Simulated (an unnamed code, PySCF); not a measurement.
Gas-phase reaction in SMILES: P (PH3) → [PH2] (PH2) + H atom (the H-P bond at the site shown breaks; other sites are not compared here)
Each molecule is optimised on its own at B3LYP-D3(BJ)/def2-TZVP (unnamed code).

Wanted: bond dissociation energy (enthalpy at 298 K, with B3LYP-D3(BJ) rigid-rotor harmonic-oscillator terms from PySCF), in kcal/mol. Cores are frozen in the correlated levels unless marked. Open shells are spin-unrestricted. Spin-orbit coupling is left out. Non-relativistic. CBS marks a two-point X^-3 extrapolation of the correlation energy; Hartree-Fock from the larger set.

From measured enthalpies of formation at 298 K: 83.9 kcal/mol (P (PH3) 1.3, G2/97 table; [PH2] (PH2) 33.1, G2/97 table; H atom 52.1, ATcT 1.112). It holds spin-orbit effects, which the calculations lack, and core correlation, which the frozen-core levels lack. This is an older compilation, not checked against later work.

```tsv
level	program	bond dissociation energy (kcal/mol)	error against measurement
HF/def2-TZVPP	unnamed code	58.6	-25.3
BP86/def2-TZVPD	PySCF	82.3	-1.6
M06-L/def2-TZVPD	PySCF	81.8	-2.1
r2SCAN-D3(BJ)/def2-TZVPD	unnamed code + dftd3	79.2	-4.7
PBE0/STO-3G	unnamed code	106.0	22.1
M06-2X/def2-TZVPD	PySCF	80.9	-3.0
HSE06/def2-TZVPD	unnamed code	79.2	-4.7
CAM-B3LYP-D3(BJ)/def2-TZVPD	unnamed code + dftd3	81.3	-2.6
CAM-B3LYP/def2-TZVPD	unnamed code	81.1	-2.8
MP2/STO-3G	unnamed code	91.0	7.1
MP2/def2-SVPD	unnamed code	76.2	-7.7
MP2/aug-cc-pV(T+d)Z	unnamed code	79.4	-4.5
MP2/def2-QZVPPD	unnamed code	80.4	-3.5
MP2/CBS(def2-TZVPPD,def2-QZVPPD)	unnamed code	81.2	-2.7
RI-MP2/def2-QZVPPD	unnamed code	80.4	-3.5
SCS-MP2/cc-pV(Q+d)Z	unnamed code	82.7	-1.2
CCSD/def2-QZVPPD	unnamed code	81.1	-2.8
CCSD/CBS(aug-cc-pV(T+d)Z,aug-cc-pV(Q+d)Z)	unnamed code	81.8	-2.1
CCSD/CBS(def2-TZVPPD,def2-QZVPPD)	unnamed code	81.7	-2.2
CCSD(T)/CBS(def2-TZVPPD,def2-QZVPPD)	unnamed code	82.5	-1.4
CCSD(T)/CBS(aug-cc-pV(T+d)Z,aug-cc-pV(Q+d)Z)	unnamed code	82.6	-1.3
```
